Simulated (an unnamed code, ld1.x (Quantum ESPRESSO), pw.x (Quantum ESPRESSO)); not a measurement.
## astatine (bcc): variants of one TM potential in the solid

At (Z = 85), norm-conserving Troullier–Martins (Kleinman–Bylander form), made with ld1.x (Quantum ESPRESSO) 7.5 (PBE, scalar-relativistic). Core [Xe] 4f14 5d10, reference 6s2 6p5. Waves: 6p (bound): rc 2.35 bohr; 6s (bound): rc 1.65 bohr. Local part: the s channel. Core correction: Bessel-smoothed model core inside 1.40 bohr.

Crystal test: bcc At in pw.x 7.5, no spin, 11³ k-points, Fermi–Dirac smearing 0.01 Ry, cutoffs set for each file from its atomic test. The reference is all-electron LAPW (unnamed code) with the same functional, mesh and smearing; V0 and B0 come from Birch–Murnaghan fits to the pressures at five volumes. Errors are pseudo minus all-electron; Δ is the rms difference of the E(V) curves that follow from these fits, minima aligned, over ±6 % about the mean V0. Mesh and smearing are coarse, so the numbers serve the comparison and aren't converged zero-temperature values; the lattice is a test structure that the element need not adopt.

All-electron: a0 = 4.326 Å (V0 = 40.47 Å³/atom), B0 = 21.7 GPa.

Base: This is a poor potential for the solid. The pseudo pressure rises with volume over the whole range, a mechanical instability.

1 further variants are left out: they gave no file fit for a test, a broken result, the same result as the base, or pressures whose basis-set error rivals the error shown.

A dash in a converged row means that the minimum lies outside the volumes sampled.

```tsv
change	cutoffs (Ry)	pw.x	mean pressure error (GPa)
base	75/300	converged	-5.87
all radii but the core radius scaled by about 0.92 (s 1.52, p 2.16 bohr)	135/540	converged	-6.03
all radii but the core radius scaled by about 1.09 (s 1.80, p 2.56 bohr)	70/280	converged	-5.88
all radii but the core radius scaled by about 1.35 (s 2.22, p 3.16 bohr)	50/200	converged	-6.15
```

Task: Give the row for: all radii but the core radius scaled by about 1.19 (s 1.96, p 2.78 bohr).

Result: pw.x: converged; mean pressure error (GPa): -5.89.

Cost: 5 of the runs behind this needed 2.5 to 2.9 s of wall time each (median 2.8 s), on one thread of Intel Xeon 6975P-C. The hosts were shared with other jobs.
